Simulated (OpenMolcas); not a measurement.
# doublet PN+, step by step, part 2 of 2

OpenMolcas 26.06.

## Step 5: The energy at SC-NEVPT2(5,5)/STO-3G (run 4)

Contents of geom.xyz:

```xyz
2

N      0.000000     0.000000     0.000000
P      0.000000     0.000000     1.490866
```

Contents of step4.inp:

```
&gateway
  baslib = $CurrDir
  coord = geom.xyz
  basis = STO-3G
  group = NoSym

&seward

&rasscf
  fileorb = $CurrDir/step2.RasOrb
  spin = 2
  nactel = 5 0 0
  inactive = 8
  ras2 = 5
  orblisting = Nothing

&caspt2
  sc-nevpt2
  frozen = 6
```

The basis set STO-3G is read from a file made from the Basis Set Exchange's data (not shown).

On the command line:

```bash
$ export MOLCAS_MEM=1860
$ pymolcas step4.inp > step4.log
```

Output, shortened:

```text
--- Start Module: gateway ---
[...]
--- Stop Module: gateway /rc=_RC_ALL_IS_WELL_ ---
[...]
      Basis functions           14
[...]
--- Start Module: rasscf ---
[...]
      Number of active orbitals                  5
[...]
      Spin quantum number                      0.5
[...]
      Active orbitals                            5
[...]
      Number of CSFs                            75
[...]
      Number of root(s) required                 1
[...]
      Convergence after  4 iterations
[...]
      printout of CI-coefficients larger than  0.05 for root  1
      energy=    -390.416815
      conf/sym  11111     Coeff  Weight
             1  22u00  -0.91824 0.84317
             6  2udu0  -0.12160 0.01479
             9  u2d0u   0.12160 0.01479
            16  2uud0  -0.08887 0.00790
            19  u2u0d   0.08887 0.00790
            30  20u20  -0.18437 0.03399
[...]
      Natural orbitals and occupation numbers for root  1
      sym 1:   1.860223   1.860223   1.000000   0.139777   0.139777
      ************************************************************************************************************************
      *                                                    Final results                                                     *
[...]
::    RASSCF root number  1 Total energy:   -390.41681531
[...]
      Total electronic charge=   21.000000
      Total            charge=    1.000000
[...]
      Dipole Moment (debye):
      Origin of the operator (angstrom)=    0.0000    0.0000    1.0267
                   X=  1.7406E-07               Y=  1.5664E-07               Z=  2.7925E-01           Total=  2.7925E-01
      Center of Charge (angstrom)
[...]
--- Stop Module: rasscf /rc=_RC_ALL_IS_WELL_ ---
--- Start Module: caspt2 ---
[...]
 ###    WARNING: User changed nr of frozen orbitals.                         ###
 ###############################################################################
[...]
      E2 (Variational):          -0.0407005730
[...]
      E2 (Variational):          -0.0394701008
      Total energy:            -390.4562854153
[...]
      Reference weight:           0.97847
[...]
::    SC-NEVPT2 Root  1     Total energy:   -390.45628542
[...]
--- Stop Module: caspt2 /rc=_RC_ALL_IS_WELL_ ---
[...]
```

Wall time 1.8 s (1 thread of Arm Neoverse V1, shared host); peak memory 0.37 GiB.

## Step 6: A single-point energy at MRCI(5,5)/STO-3G (run 5)

geom.xyz is that of step 5.

Contents of step5.input:

```
* NP MRCI
>>> EXPORT MOLCAS_PRINT=2

&GATEWAY
 BASLIB
 $CurrDir
 COORD
 geom.xyz
 BASIS
 STO-3G
 GROUP
 NoSym

&SEWARD

&RASSCF
 FILEORB
 $CurrDir/step2.RasOrb
 SPIN
 2
 NACTEL
 5 0 0
 INACTIVE
 8
 RAS2
 5
 ORBLISTING
 Nothing

&MOTRA
 LUMORB
 FROZEN
 6

&GUGA
 ELECTRONS
 9
 SPIN
 2
 INACTIVE
 2
 ACTIVE
 5
 CIALL
 1

&MRCI
 SDCI
```

The basis set STO-3G is read from a file made from the Basis Set Exchange's data (not shown).

On the command line:

```bash
$ export MOLCAS_MEM=1860
$ pymolcas step5.input > step5.log
```

Output, shortened:

```text
--- Start Module: gateway ---
[...]
--- Stop Module: gateway /rc=_RC_ALL_IS_WELL_ ---
[...]
      Basis functions           14
[...]
      Number of active orbitals                  5
[...]
      Spin quantum number                      0.5
[...]
      Active orbitals                            5
[...]
      Number of CSFs                            75
[...]
      Number of root(s) required                 1
[...]
      Convergence after  4 iterations
[...]
      printout of CI-coefficients larger than  0.05 for root  1
      energy=    -390.416815
      conf/sym  11111     Coeff  Weight
             1  22u00  -0.91824 0.84317
             6  2udu0  -0.12160 0.01479
             9  u2d0u   0.12160 0.01479
            16  2uud0  -0.08887 0.00790
            19  u2u0d   0.08887 0.00790
            30  20u20  -0.18437 0.03399
[...]
      Natural orbitals and occupation numbers for root  1
      sym 1:   1.860223   1.860223   1.000000   0.139777   0.139777
      ************************************************************************************************************************
      *                                                    Final results                                                     *
[...]
::    RASSCF root number  1 Total energy:   -390.41681531
[...]
      Dipole Moment (debye):
      Origin of the operator (angstrom)=    0.0000    0.0000    1.0267
                   X=  1.7406E-07               Y=  1.5664E-07               Z=  2.7925E-01           Total=  2.7925E-01
      Center of Charge (angstrom)
[...]
      *** WARNING: Default frozen orbitals is overwritten by user input.
      *** Default values:   6
[...]
--- Start Module: guga ---
[...]
--- Stop Module: guga /rc=_RC_ALL_IS_WELL_ ---
--- Start Module: mrci ---
[...]
       (But an ACPF correction will be computed)
       USE THE DEFAULT ACPF G-VALUE GFAC=  0.22222222222222221
[...]
                      CI ENERGY:  -390.47627289
[...]
                ACPF CORRECTION:    -0.00417005
[...]
      Total electronic charge=   21.000000
      Total            charge=    1.000000
[...]
     ACPF CORRECTION:     -0.00417005
[...]
  CI State   1     Total energy:   -390.47627289     QDav:     -0.00547112     QACPF:     -0.00417005
[...]
--- Stop Module: mrci /rc=_RC_ALL_IS_WELL_ ---
[...]
```

Run time: 2.5 s. Hardware: 1 thread of Arm Neoverse V1, shared host; peak memory 0.37 GiB.

## Step 7: Summary of results

The summary covers parts 1 to 2.

| quantity | value |
| --- | --- |
| run 1, UHF/STO-3G: total energy | -390.34749 Eh |
| run 1, UHF/STO-3G: HOMO energy (highest over α and β) | -18.81 eV |
| run 1, UHF/STO-3G: LUMO energy (lowest over α and β) | -6.06 eV |
| run 1, UHF/STO-3G: ⟨S²⟩ | 1.694 |
| run 2, CASSCF(5,5)/STO-3G: total energy | -390.41682 Eh |
| run 4, SC-NEVPT2(5,5)/STO-3G: total energy | -390.45629 Eh |
| run 5, MRCI(5,5)/STO-3G: total energy | -390.47627 Eh |
| run 3, CASPT2(5,5)/STO-3G | no result (crashed) |

⟨S²⟩ (run 1, UHF/STO-3G) is 1.69 where a pure doublet has 0.75: the reference is spin-contaminated. 1 of the 5 runs did not end normally.
